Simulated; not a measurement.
For omega Ti (model structure), PBE (plane waves, PAW) gives:

```
Property               Value
-------------------  -------
lattice parameter a  4.581 Å
lattice parameter c  2.833 Å
```

What does r²SCAN (PAW) give for the same quantities?


- lattice constant a: 4.568 Å (shrinks by 0.3 %)
- lattice parameter c: 2.826 Å (shrinks by 0.2 %)

Changes are worked out from the printed values.

Unless a cell is named, each level is at its own relaxed cell (PBE 17.16, r²SCAN 17.02 Å³/atom).

The crystal itself was run without spin with r²SCAN; a magnetic state was not tried in these runs.

The program's density-functional and Hartree–Fock values are scalar-relativistic unless marked +SOC, with PAW data made under PBE.

A model structure was made by putting elements into a prototype or built by hand; it is no filed structure, need not be a known phase, and can be a saddle point held by its symmetry.
